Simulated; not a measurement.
# AlPH (quartet): inputs that go wrong at scale of all distances = 1.783

2 inputs are run for AlPH (quartet) as typed; the log has to tell whether the result can be used and what must change.

Computed with an electronic-structure code, Gaussian basis. Level: the settings change from run to run.

10 further runs of the same task are left out: 7 that didn't finish, 3 set aside as unsound or not needed.

## Step 1: The system

The geometry derives from a PBE0/def2-TZVP stationary point (not a proven minimum). All distances are scaled together.

3 atoms, charge 0, spin multiplicity 4.

Atoms are counted from 1 here; the program's logs count them from 0.

No contacts short enough for the rule that draws bonds.

## Step 2: Attempt 1

The input, in.yaml:

```yaml
crystal:
  periodic: [false, false, false]
  atoms:
    - {symbol: Al, position_ang: [0.000000, 0.062125, 2.318902]}
    - {symbol: P, position_ang: [0.000000, -0.131308, -1.941076]}
    - {symbol: H, position_ang: [0.000000, 2.372046, -2.425857]}
basis:
  gaussian: {orbitals: 6-31G}
magnetization: {spin_polarized: true, initial_magnetization: 3}
hamiltonian: {pseudopotentials: {relativity: none}}
correlation: {method: ccsd, electrons: outside_noble_gas, diis_vectors: 1}
multiplicity: 3
```

Run with:

```console
$ dft run in.yaml --threads 1 --pin off --events-out ev --progress --plain --max-ram 2393MiB
```

What it wrote:

```text
Error: YAML parse error: error: line 12 column 1: unknown field `multiplicity`, expected one of crystal, accuracy, basis, kpoints, hamiltonian, magnetization, projection, total_charge, correlation, batch, efield, external_charges, scf, relax, neb, saddle, md, ramp, phonons, dielectric, real_time, elastic, magnetic_configurations, gw, evaluate, workflow, output, checkpoint, execution
  --> <input>:12:1
   |
10 | hamiltonian: {pseudopotentials: {relativity: none}}
11 | correlation: {method: ccsd, electrons: outside_noble_gas, diis_ve…
12 | multiplicity: 3
   | ^ unknown field `multiplicity`, expected one of crystal, accuracy, basis, kpoints, hamiltonian, magnetization, projection, total_charge, correlation, batch, efield, external_charges, scf, relax, neb, saddle, md, ramp, phonons, dielectric, real_time, elastic, magnetic_configurations, gw, evaluate, workflow, output, checkpoint, execution
```

It took 0.03 s on 1 thread of Arm Neoverse V1, shared host.

Diagnosis: The run was refused. The input holds a key that the program doesn't read here. Fix: remove it or spell it as the reference does.

## Step 3: Attempt 2

The input, in.yaml:

```yaml
crystal:
  periodic: [false, false, false]
  atoms:
    - {symbol: Al, position_ang: [0.000000, 0.062125, 2.318902]}
    - {symbol: P, position_ang: [0.000000, -0.131308, -1.941076]}
    - {symbol: H, position_ang: [0.000000, 2.372046, -2.425857]}
basis:
  gaussian: {orbitals: def2-SVP}
magnetization: {spin_polarized: false, initial_magnetization: 3}
correlation: {method: fic_mrcisd_q, electrons: outside_noble_gas}
```

Same command.

What it wrote:

```text
Error: this correlation method needs an active space: name one as the reference
```

Run time: 0.03 s. Hardware: 1 thread of Arm Neoverse V1, shared host.

**Diagnosis.** The run was refused. This method needs an active space and has none. Fix: add an active_space block.

## Step 4: How the runs ended

```tsv
attempt	level	ended	cause	time
1	CCSD on UHF/6-31G	refused	the input holds a key that the program doesn't read here	0.03 s
2	'fic_mrcisd_q'/def2-SVP	refused	this method needs an active space and has none	0.03 s
```

2 refused.
